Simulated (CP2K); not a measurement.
# rPW86PBE-D3(BJ)/TZV2P-MOLOPT-PBE-GTH (core potential, ngrids 5, three body dispersion yes) run of CH4AlCl (SMILES [CH3][AlH][Cl])

Aim: the energy change on altering one bond length of CH4AlCl at rPW86PBE-D3(BJ)/TZV2P-MOLOPT-PBE-GTH (core potential, ngrids 5, three body dispersion yes), from 2 runs. 

The calculation is run with CP2K 2026.2.

3 further runs of the same task are left out: 1 that didn't finish, 2 set aside as unsound or not needed.

## 1. The structure to begin with

The species is CH4AlCl (7 atoms), meant as a singlet with charge 0. As SMILES, `[CH3][AlH][Cl]`. Geometry: relaxed at PBE0-D4/def2-TZVP.

Bond lengths: C1–Al2 1.938 Å, Al2–Cl3 2.105 Å, C1–H4 1.095 Å, C1–H5 1.091 Å, C1–H6 1.095 Å, Al2–H7 1.579 Å. Angles: C1–Al2–Cl3 119.4°, C1–Al2–H7 124.6°, Cl3–Al2–H7 116.1°, Al2–C1–H4 110.5°, Al2–C1–H5 112.6°, Al2–C1–H6 110.6°, H4–C1–H5 108.2°, H4–C1–H6 106.4°, H5–C1–H6 108.2°.

## 2. A single-point energy at rPW86PBE-D3(BJ)/TZV2P-MOLOPT-PBE-GTH (core potential, ngrids 5, three body dispersion yes)

run.inp

```
&GLOBAL
   PROJECT_NAME run
   RUN_TYPE ENERGY
   PRINT_LEVEL MEDIUM
&END
&FORCE_EVAL
   METHOD QUICKSTEP
   &DFT
      BASIS_SET_FILE_NAME BASIS_MOLOPT_UZH
      POTENTIAL_FILE_NAME POTENTIAL_UZH
      &QS
         METHOD GAPW_XC
         EPS_DEFAULT 1.0E-10
      &END
      &MGRID
         CUTOFF 250
         REL_CUTOFF 40
         NGRIDS 5
      &END
      &POISSON
         PERIODIC NONE
         POISSON_SOLVER MULTIPOLE
      &END
      &SCF
         SCF_GUESS ATOMIC
         EPS_SCF 1.0E-06
         MAX_SCF 150
         ADDED_MOS 3
         &DIAGONALIZATION
            ALGORITHM STANDARD
         &END
         &MIXING
            METHOD PULAY_MIXING
            ALPHA 0.2
            NBUFFER 8
         &END
      &END
      &XC
         &XC_FUNCTIONAL
            &GGA_X_RPW86
            &END
            &GGA_C_PBE
            &END
         &END
         &VDW_POTENTIAL
            POTENTIAL_TYPE PAIR_POTENTIAL
            &PAIR_POTENTIAL
               TYPE DFTD3(BJ)
               PARAMETER_FILE_NAME dftd3.dat
               REFERENCE_FUNCTIONAL rPW86PBE
               R_CUTOFF 15
               CALCULATE_C9_TERM T
            &END
         &END
      &END
      &PRINT
         &MOMENTS
            PERIODIC F
            REFERENCE COM
            MAX_MOMENT 1
         &END
         &MO ON
            ENERGIES T
            OCCUPATION_NUMBERS T
            NDIGITS 6
            &EACH
               QS_SCF 0
            &END
            ADD_LAST NUMERIC
         &END
         &HIRSHFELD OFF
         &END
      &END
   &END
   &SUBSYS
      &CELL
         ABC 10.9 10.6 10
         PERIODIC NONE
      &END
      &COORD
         C     -0.712200     0.523000    -0.285500
         Al     0.857100    -0.506700     0.197600
         Cl     0.695700    -2.008100     1.663900
         H     -0.538800     1.590300    -0.112400
         H     -1.598400     0.225700     0.277700
         H     -0.932100     0.413800    -1.352500
         H      2.289900    -0.306000    -0.434600
      &END
      &TOPOLOGY
         &CENTER_COORDINATES
         &END
      &END
      &KIND C
         BASIS_SET TZV2P-MOLOPT-PBE-GTH-q4
         POTENTIAL GTH-PBE-q4
      &END
      &KIND Al
         BASIS_SET TZV2P-MOLOPT-PBE-GTH-q3
         POTENTIAL GTH-PBE-q3
      &END
      &KIND Cl
         BASIS_SET TZV2P-MOLOPT-PBE-GTH-q7
         POTENTIAL GTH-PBE-q7
      &END
      &KIND H
         BASIS_SET TZV2P-MOLOPT-PBE-GTH-q1
         POTENTIAL GTH-PBE-q1
      &END
   &END
&END
```

On the command line:

```sh
OMP_NUM_THREADS=1 cp2k.psmp -i run.inp > run.out 2>&1
```

Log:

```text
CP2K| version string:                                       CP2K version 2026.2
[...]
 GLOBAL| Method name                                                        CP2K
[...]
 GLOBAL| Run type                                                         ENERGY
[...]
 DFT| Spin restricted Kohn-Sham (RKS) calculation                            RKS
 DFT| Multiplicity                                                             1
[...]
 DFT| Charge                                                                   0
[...]
 FUNCTIONAL| GGA_C_PBE:
[...]
 FUNCTIONAL| GGA_X_RPW86:
[...]
 QS| Method:                                                             GAPW_XC
[...]
 QS| Density cutoff [a.u.]:                                                125.0
[...]
 QS| Relative density cutoff [a.u.]:                                        20.0
[...]
                             - Atoms:                                          7
[...]
                             - Spherical basis functions:                    143
[...]
 Number of electrons:                                                         18
[...]
     1 NoMix/Diag. 0.20E+00    0.7     1.60873869       -24.8395170795 -2.48E+01
[...]
    47 Pulay/Diag. 0.20E+00    0.9     0.00000031       -25.2590708921  3.69E-07
  *** SCF run converged in    47 steps ***
[...]
  Overlap energy of the core charge distribution:               0.00000087497604
  Self energy of the core charge distribution:                -58.30037952718592
  Core Hamiltonian energy:                                     15.09987562805252
  Hartree energy:                                              24.92696859593152
  Exchange-correlation energy:                                 -6.89176580821563
  Dispersion energy:                                           -0.00427759307310
[...]
                     Mulliken Population Analysis
 #  Atom  Element  Kind  Atomic population                           Net charge
       1     C        1          4.182500                             -0.182500
       2     Al       2          2.297751                              0.702249
       3     Cl       3          7.385479                             -0.385479
       4     H        4          1.003641                             -0.003641
       5     H        4          0.982380                              0.017620
       6     H        4          1.003748                             -0.003748
       7     H        4          1.144501                             -0.144501
 # Total charge                             18.000000                  0.000000
[...]
  Dipole moment [Debye]
    X= -0.6142904E+00 Y=  0.1369619E+01 Z= -0.1107470E+01  Total=      1.8653951
 ENERGY| Total FORCE_EVAL ( QS ) energy [hartree]            -25.259070892128715
[...]
```

Wall time 44 s (1 thread of Arm Neoverse V2, shared host); peak memory 0.88 GiB.

## 3. The distorted shape, same level

mol.inp

```
&GLOBAL
 PROJECT_NAME mol
 RUN_TYPE ENERGY
 PRINT_LEVEL MEDIUM
&END GLOBAL

&FORCE_EVAL
 METHOD QS
 &DFT
  BASIS_SET_FILE_NAME BASIS_MOLOPT_UZH
  POTENTIAL_FILE_NAME POTENTIAL_UZH
  CHARGE 0
  MULTIPLICITY 1
  &QS
   METHOD GAPW_XC
   EPS_DEFAULT 1.0E-10
  &END QS
  &MGRID
   CUTOFF 250
   REL_CUTOFF 40
   NGRIDS 5
  &END MGRID
  &POISSON
   PERIODIC NONE
   POISSON_SOLVER MULTIPOLE
  &END POISSON
  &SCF
   SCF_GUESS ATOMIC
   EPS_SCF 1.0E-06
   MAX_SCF 40
   &OT ON
    MINIMIZER CG
    PRECONDITIONER FULL_SINGLE_INVERSE
   &END OT
   &OUTER_SCF
    EPS_SCF 1.0E-06
    MAX_SCF 10
   &END OUTER_SCF
  &END SCF
  &XC
   &XC_FUNCTIONAL
    &GGA_X_RPW86
    &END GGA_X_RPW86
    &GGA_C_PBE
    &END GGA_C_PBE
   &END XC_FUNCTIONAL
   &VDW_POTENTIAL
    POTENTIAL_TYPE PAIR_POTENTIAL
    &PAIR_POTENTIAL
     TYPE DFTD3(BJ)
     PARAMETER_FILE_NAME dftd3.dat
     REFERENCE_FUNCTIONAL rPW86PBE
     R_CUTOFF 15
     CALCULATE_C9_TERM T
    &END PAIR_POTENTIAL
   &END VDW_POTENTIAL
  &END XC
  &PRINT
   &MOMENTS
    PERIODIC F
    REFERENCE COM
    MAX_MOMENT 1
   &END MOMENTS
   &MO_CUBES
    NLUMO 3
    NHOMO -1
    WRITE_CUBE F
   &END MO_CUBES
   &HIRSHFELD OFF
   &END HIRSHFELD
  &END PRINT
 &END DFT
 &SUBSYS
  &CELL
   ABC [angstrom] 11.7 10.6 10
   PERIODIC NONE
  &END CELL
  &COORD
   C     -1.571868     0.402582     0.093815
   Al    -0.002568    -0.627118     0.576915
   Cl    -0.163968    -2.128518     2.043215
   H     -1.398468     1.469882     0.266915
   H     -2.458068     0.105282     0.657015
   H     -1.791768     0.293382    -0.973185
   H      2.289900    -0.306000    -0.434600
  &END COORD
  &TOPOLOGY
   &CENTER_COORDINATES
   &END CENTER_COORDINATES
  &END TOPOLOGY
  &KIND C
   BASIS_SET TZV2P-MOLOPT-PBE-GTH-q4
   POTENTIAL GTH-PBE-q4
  &END KIND
  &KIND Al
   BASIS_SET TZV2P-MOLOPT-PBE-GTH-q3
   POTENTIAL GTH-PBE-q3
  &END KIND
  &KIND Cl
   BASIS_SET TZV2P-MOLOPT-PBE-GTH-q7
   POTENTIAL GTH-PBE-q7
  &END KIND
  &KIND H
   BASIS_SET TZV2P-MOLOPT-PBE-GTH-q1
   POTENTIAL GTH-PBE-q1
  &END KIND
 &END SUBSYS
&END FORCE_EVAL
```

On the command line:

```sh
OMP_NUM_THREADS=1 cp2k.psmp -i mol.inp > mol.out 2>&1
```

Log (excerpt; [...] marks lines left out):

```text
CP2K| version string:                                       CP2K version 2026.2
[...]
 GLOBAL| Method name                                                        CP2K
[...]
 GLOBAL| Run type                                                         ENERGY
[...]
 DFT| Spin restricted Kohn-Sham (RKS) calculation                            RKS
 DFT| Multiplicity                                                             1
[...]
 DFT| Charge                                                                   0
[...]
 FUNCTIONAL| GGA_C_PBE:
[...]
 FUNCTIONAL| GGA_X_RPW86:
[...]
 QS| Method:                                                             GAPW_XC
[...]
 QS| Density cutoff [a.u.]:                                                125.0
[...]
 QS| Relative density cutoff [a.u.]:                                        20.0
[...]
                             - Atoms:                                          7
[...]
                             - Spherical basis functions:                    143
[...]
 Number of electrons:                                                         18
[...]
     1 OT CG       0.80E-01    0.8     0.12318396       -23.7684654582 -2.38E+01
[...]
    22 OT CG       0.12E+00    1.0     0.00000071       -25.1840812602 -1.57E-10
  *** SCF run converged in    22 steps ***
[...]
  Overlap energy of the core charge distribution:               0.00000087357130
  Self energy of the core charge distribution:                -58.30037952718592
  Core Hamiltonian energy:                                     14.88662811850066
  Hartree energy:                                              25.10142593588193
  Exchange-correlation energy:                                 -6.78138268560124
  Dispersion energy:                                           -0.00489784627636
[...]
                     Mulliken Population Analysis
 #  Atom  Element  Kind  Atomic population                           Net charge
       1     C        1          4.138747                             -0.138747
       2     Al       2          2.380309                              0.619691
       3     Cl       3          7.340808                             -0.340808
       4     H        4          0.992710                              0.007290
[...]
  Dipole moment [Debye]
    X= -0.2346144E+01 Y=  0.1178525E+01 Z= -0.3779009E+00  Total=      2.6525688
[...]
 HOMO - LUMO gap [eV] :    3.377768
 ENERGY| Total FORCE_EVAL ( QS ) energy [hartree]            -25.184081260165538
[...]
```

Wall time 33 s (1 thread of Arm Neoverse V2, shared host); peak memory 0.62 GiB.

## 4. Results

At rPW86PBE-D3(BJ)/TZV2P-MOLOPT-PBE-GTH (core potential, ngrids 5, three body dispersion yes):

| quantity | value |
| --- | --- |
| first shape: total energy | -25.25907 Eh |
| first shape: dipole moment | 1.87 D |
| first shape: HOMO energy | -7.02 eV |
| first shape: LUMO energy | -1.91 eV |
| first shape: HOMO–LUMO gap | 5.10 eV |
| first shape: dispersion energy | -11.23 kJ/mol |
| distorted shape: total energy | -25.18408 Eh |
| distorted shape: dipole moment | 2.65 D |
| distorted shape: HOMO energy | -6.10 eV |
| distorted shape: LUMO energy | -2.72 eV |
| distorted shape: HOMO–LUMO gap | 3.38 eV |
| distorted shape: dispersion energy | -12.86 kJ/mol |
| energy change with the Al2–H7 bond stretched from 1.579 to 2.526 Å | 2.041 eV |

**Reading.** With the Al2–H7 bond stretched from 1.579 to 2.526 Å the energy rises by 2.04 eV (197 kJ/mol). The first shape isn't relaxed at this level, so the change isn't measured from a minimum.
